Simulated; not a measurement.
Two isomers of C3H4O2: A = `O=C1CCO1`, B = `C1=COCO1`.

Gas-phase electronic energies from the program, PBE0-D4/def2-TZVP geometries. CCSD(T)/CBS is the MP2 limit (def2-TZVPP, def2-QZVPP) plus CCSD(T) − MP2 in def2-TZVPP, frozen cores. DFT in def2-TZVPP. B3LYP here is the variant with VWN-RPA as its local correlation; programs differ in this.

Task: Which isomer does CCSD(T)/CBS put lower? Give the gap. (Best estimate.)

Result: the program gave: A, by 102.3 kJ/mol.

Task: Give E(B) − E(A) in kJ/mol with CCSD(T)/def2-SVP, HF/def2-TZVPP, B3LYP-D4, CCSD/def2-TZVPP, r2SCAN-D4, MP2/def2-TZVPP, BLYP-D4. (An estimate is asked.)

Result: Computed: CCSD(T)/def2-SVP 114.4, HF/def2-TZVPP 107.5, B3LYP-D4 106.5, CCSD/def2-TZVPP 105.9, r2SCAN-D4 112.7, MP2/def2-TZVPP 113.9, BLYP-D4 109.4. None reverses the order clearly.

Task: Does the order hold for the free energy at 298.15 K (harmonic terms from PBE0-D4)? (Estimate.)

Result: The calculation gave: Yes: G(B) − G(A) = +103.4 kJ/mol.

Largest T1 diagnostic: 0.015.

Leaving LDA and LC-ωPBE aside and taking each functional with its dispersion term where it has one, the values, not all of them listed here, spread over 15.1 kJ/mol, from BHLYP-D4 to revPBE-D4. LDA lies −16.1 kJ/mol from PBE without D4. From BLYP to BHLYP (50 % exact exchange), in def2-TZVPP and without D4, E(B) − E(A) moves by −8.0 kJ/mol.

Wall-clock times of runs on species here (9 atoms): revPBE-D4/def2-TZVPP single point (2 runs), 1.3 to 2.4 s each; PBE-D4/def2-TZVPP single point (2 runs), 1.6 to 3.2 s each; r2SCAN-D4/def2-TZVPP single point (2 runs), 3.2 to 6 s each; PBE0-D4/def2-TZVP vibrational analysis (2 runs), 71 s to 2.4 min each. They ran on 2 to 4 threads of Arm Neoverse V1. The hosts were shared with other jobs. The program was a development build.
